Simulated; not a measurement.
BCl$_{2}$⁺, singlet: the ladder up to RCCSDT(Q)

Geometry: that of the BCl2, doublet, kept fixed.

```xyz
3

B     0.0000   -0.6841    0.0000
Cl    0.0000    0.1043   -1.5286
Cl    0.0000    0.1043    1.5286
```

Basis cc-pVDZ. Correlated methods freeze the noble-gas cores, which leaves 16 electrons in 39 orbitals. Prefix R: restricted or restricted open-shell reference. Active spaces: valence = (12e, 10o, short of the full valence) chosen from the atoms' valence shells.

Full CI isn't at hand for all of this; RCCSDT(Q) serves as the reference, and is uncertain by the last step of the cluster series or more.

```
UHF ⟨S²⟩                          : 0.000
T1 diagnostic (RCCSD)             : 0.0230
largest doubles amplitude (RCCSD) : 0.055
```

```csv
level,E − E(RHF) (eV)
RMP2,-9.2578
RCCSD,-9.9482
RCCSD(T),-10.3287
```

**Question.** Estimate how far RCCSDT(Q) in cc-pVDZ lies from RCCSD(T). The table doesn't fix it; the size of (T) and the diagnostics are the guide.

**Answer.** RCCSDT(Q) in cc-pVDZ lies 1.36 kcal/mol below RCCSD(T), which is 15 % of the (T) step (-8.77 kcal/mol). T1 is raised, but (T) still catches most of what CCSD lacks. The miss exceeds 1 kcal/mol.

The other levels:

```
                   level  E − E(RCCSDT(Q)) (kcal/mol)  share of correlation (%)  wall time
                    CISD                        34.43                     85.63      1.7 s
                 BCCD(T)                         1.25                     99.48     0.91 s
                  RCCSDT                         0.66                     99.73          –
  CASSCF (valence space)                       181.52                     24.22          –
  NEVPT2 (valence space)                        30.05                     87.46        6 s
  MRCISD (valence space)                        17.43                     92.72          –
MRCISD+Q (valence space)                         1.21                     99.50       12 s
```

The correlation energy at RCCSDT(Q), counted from RHF, is -10.387 eV. That run took 10 s on 1 thread of Intel Xeon Platinum 8488C, shared host.

Times hold each run's SCF and search for its determinant on a shared host, so for small cases they say little of a method's own cost; they ran on 1 thread of Intel Xeon Platinum 8488C. Some runs computed forces too.

Natural occupations of CASSCF (valence space) about the gap: 1.984 1.983 1.979 1.963 1.961 0.052 0.039 0.028 0.027; effectively unpaired electrons, Σ n²(2−n)², 0.04.
